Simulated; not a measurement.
Input:

Input:
```yaml
crystal:
  periodic: [false, false, false]
  atoms:
    - {symbol: N, position_ang: [0.00159167, 0.00124015, 1.33862038]}
    - {symbol: C, position_ang: [-0.00164628, -0.00128270, -1.38454824]}
    - {symbol: C, position_ang: [0.00454094, 1.14182373, 0.65581616]}
    - {symbol: C, position_ang: [-0.00297884, -1.14060661, 0.65793964]}
    - {symbol: C, position_ang: [-0.00486242, -1.20833868, -0.74203708]}
    - {symbol: C, position_ang: [0.00309513, 1.20696169, -0.74428417]}
    - {symbol: H, position_ang: [0.00825189, 2.05866771, 1.23698913]}
    - {symbol: H, position_ang: [-0.00530568, -2.05637217, 1.24081758]}
    - {symbol: H, position_ang: [-0.00861285, -2.16324948, -1.25072209]}
    - {symbol: H, position_ang: [0.00563376, 2.16092832, -1.25474511]}
basis:
  gaussian:
    orbitals: cc-pVTZ
hamiltonian:
  xc: pbe
magnetization: {spin_polarized: true, initial_magnetization: 1}
correlation: {method: rpa, electrons: outside_noble_gas}
```

Problem. What final total energy does it print?

Solution. -247.57066 Eh (RPA@PBE/cc-pVTZ). The basis has 236 functions.

It need not be the lowest isomer of its formula.
